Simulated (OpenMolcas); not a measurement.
# triplet BH at 6 levels

We compute a comparison of 6 runs (U-r2SCAN/6-31G**, UB3LYP/6-31G**, UPBE0/6-31G**, USVWN5/6-31G**, ROMP2/6-31G**, ROCCSD(T)/6-31G**) of triplet BH. 

Program for the calculation: OpenMolcas 26.06.

## 1. The system as given

BH: 2 atoms, total charge 0, spin state triplet. SMILES of the parent species: `[BH]`. The bond length is the one measured for the parent species. That shape belongs to the parent species and isn't relaxed for this state.

Bond lengths: B1–H2 1.232 Å.

## 2. A single-point energy at U-r2SCAN/6-31G(d,p) (spherical functions) (run 1)

File geom.xyz:

```xyz
2

B      0.000000     0.000000     0.000000
H      0.000000     0.000000     1.232400
```

File test.inp:

```
* BH Kohn-Sham DFT

&gateway
  baslib
  $CurrDir
  coord
  geom.xyz
  basis
  6-31Gss
  group
  NoSym

&seward
  gridinput
  Grid=UltraFine
  End of Grid

&scf
  uhf
  spin
  3
  ksdft
  2
  1.0 MGGA_X_R2SCAN
  1.0 MGGA_C_R2SCAN
  thresholds
  1e-10 1e-07 1e-07 1e-05
  prorbitals
  1 1
```

The basis set 6-31G** is read from a file made from the Basis Set Exchange's data (not shown).

Command:

```bash
$ export MOLCAS_MEM=1860
$ pymolcas test.inp > test.log
```

Output:

```text
--- Start Module: gateway ---
[...]
--- Stop Module: gateway /rc=_RC_ALL_IS_WELL_ ---
--- Start Module: seward ---
[...]
      Basis functions           19
--- Stop Module: seward /rc=_RC_ALL_IS_WELL_ ---
--- Start Module: scf ---
[...]
       Convergence after  38 Iterations
[...]
::    Total KS-DFT energy                             -25.2294215817
[...]
      Total spin, S                                     1.0004426264
[...]
      Total electronic charge=    6.000000
      Total            charge=   -0.000000
[...]
      Dipole Moment (debye):
      Origin of the operator (angstrom)=    0.0000    0.0000    0.1034
                   X= -6.9451E-13               Y=  1.1122E-11               Z=  1.1467E-01           Total=  1.1467E-01
      Quadrupole Moment (debye*angstrom):
[...]
--- Stop Module: scf /rc=_RC_ALL_IS_WELL_ ---
[...]
```

Run time: 10 s. Hardware: 1 thread of Arm Neoverse V2, shared host; peak memory 0.37 GiB.

## 3. A single-point energy at UB3LYP/6-31G(d,p) (spherical functions) (run 2)

geom.xyz is that of step 2.

File test.input:

```
>>> EXPORT MOLCAS_PRINT=2

&GATEWAY
 BASLIB=$CurrDir
 COORD=geom.xyz
 BASIS=6-31Gss
 GROUP=NoSym

&SEWARD
 GRIDINPUT
 Grid=UltraFine
 End of Grid

&SCF
 UHF
 SPIN=3
 KSDFT=B3LYP
 THRESHOLDS=1e-10 1e-07 1e-07 1e-05
 PRORBITALS=1 1
```

The basis set 6-31G** is read from a file made from the Basis Set Exchange's data (not shown).

Command:

```bash
$ export MOLCAS_MEM=1860
$ pymolcas test.input > test.log
```

Output:

```text
--- Start Module: gateway ---
[...]
--- Stop Module: gateway /rc=_RC_ALL_IS_WELL_ ---
--- Start Module: seward ---
[...]
      Basis functions           19
--- Stop Module: seward /rc=_RC_ALL_IS_WELL_ ---
--- Start Module: scf ---
[...]
       Convergence after  22 Iterations
[...]
::    Total KS-DFT energy                             -25.2469884169
[...]
      Total spin, S                                     1.0002633148
[...]
      Total electronic charge=    6.000000
      Total            charge=   -0.000000
[...]
      Dipole Moment (debye):
      Origin of the operator (angstrom)=    0.0000    0.0000    0.1034
                   X= -3.6132E-16               Y= -4.7559E-16               Z=  1.5509E-01           Total=  1.5509E-01
      Quadrupole Moment (debye*angstrom):
[...]
--- Stop Module: scf /rc=_RC_ALL_IS_WELL_ ---
[...]
```

Wall time 5.4 s (1 thread of Arm Neoverse V2, shared host); peak memory 0.37 GiB.

Runs 3 to 5 aren't shown in full; the table further down has their settings and results.

## 4. A single-point energy at ROCCSD(T)/6-31G(d,p) (spherical functions) (run 6)

geom.xyz is that of step 3.

File test.input:

```
* BH CCSD(T)

&GATEWAY
  BasLib=$CurrDir
  Coord=geom.xyz
  Basis=6-31Gss
  Group=NoSym

&SEWARD

&SCF
  UHF
  Spin=3
  Thresholds=1e-10 1e-07 1e-07 1e-05
  PrOrbitals=1 1

&RASSCF
  FileOrb=$Project.UnaOrb
  Spin=3
  Nactel=2 0 0
  Inactive=2
  Ras2=2
  OutOrbitals=Canonical
  OrbListing=Nothing

&MOTRA
  JobIph
  Frozen=1

&CCSDT
  CCT
  Triples=3
  Iterations=80
  Accuracy=1e-08
  Extrapolation=5 4
```

The basis set 6-31G** is read from a file made from the Basis Set Exchange's data (not shown).

Command:

```bash
$ export MOLCAS_MEM=1860
$ pymolcas test.input > test.log
```

Output:

```text
--- Start Module: gateway ---
[...]
--- Stop Module: gateway /rc=_RC_ALL_IS_WELL_ ---
[...]
      Basis functions           19
[...]
       Convergence after  22 Iterations
[...]
::    Total SCF energy                                -25.1067290860
[...]
      Total spin, S                                     1.0004395894
[...]
      Number of active orbitals                  2
[...]
      Spin quantum number                      1.0
[...]
      Active orbitals                            2
[...]
      Number of CSFs                             1
[...]
      Number of root(s) required                 1
[...]
      Convergence after  7 iterations
[...]
      printout of CI-coefficients larger than  0.05 for root  1
      energy=     -25.105784
      conf/sym  11     Coeff  Weight
             1  uu   1.00000 1.00000
      Natural orbitals and occupation numbers for root  1
      sym 1:   1.000000   1.000000
      ************************************************************************************************************************
      *                                                    Final results                                                     *
[...]
::    RASSCF root number  1 Total energy:    -25.10578415
[...]
      Total electronic charge=    6.000000
      Total            charge=   -0.000000
[...]
      Dipole Moment (debye):
      Origin of the operator (angstrom)=    0.0000    0.0000    0.1034
                   X=  4.3379E-15               Y=  8.8115E-15               Z= -1.6080E-02           Total=  1.6080E-02
      Quadrupole Moment (debye*angstrom):
[...]
--- Start Module: motra ---
[...]
      *** WARNING: Default frozen orbitals is overwritten by user input.
      *** Default values:   1
[...]
--- Stop Module: motra /rc=_RC_ALL_IS_WELL_ ---
--- Start Module: ccsdt ---
[...]
      Convergence after                    16  Iterations
      Total energy (diff) :     -25.15926351       0.00000000
[...]
 METHOD                       : CCSD+T(CCSD)+<T3(1)WT1>+<T3(1)UT2> = CCSD(T)
[...]
       CCSD     =       -25.1592635071198
[...]
--- Stop Module: ccsdt /rc=_RC_ALL_IS_WELL_ ---
[...]
```

It took 2.2 s on 1 thread of Arm Neoverse V2, shared host; peak memory 0.37 GiB.

## 5. The series

```
run                                    level  integration grid  frozen core orbitals  energy (Eh)  dipole moment (D)  HOMO energy (eV)  LUMO energy (eV)  wall time
  1   U-r2SCAN/6-31G** (spherical functions)         UltraFine                     –   -25.229422               0.11             -4.30             -3.12       10 s
  2     UB3LYP/6-31G** (spherical functions)         UltraFine                     –   -25.246988               0.16             -4.83             -2.88      5.4 s
  3      UPBE0/6-31G** (spherical functions)         UltraFine                     –   -25.204636               0.16             -5.21             -2.29      5.1 s
  4     USVWN5/6-31G** (spherical functions)         UltraFine                     –   -24.926175               0.26             -3.82             -3.78      4.8 s
  5      ROMP2/6-31G** (spherical functions)                 –                     1   -25.149407                  –                 –                 –      2.2 s
  6  ROCCSD(T)/6-31G** (spherical functions)                 –                     1   -25.160056                  –                 –                 –      2.2 s
```

## 6. Outcome

```
             quantity         value
  run 6: total energy  -25.16006 Eh
run 6: (T) correction     -0.79 mEh
```

**Reading.** Over runs 1, 2, 3, 4 the dipole moment (its size) runs from 0.11 D (U-r2SCAN/6-31G**) to 0.26 D (USVWN5/6-31G**). Totals of different functionals can't be ranked against each other. All runs together took 30 s, the longest 10 s.
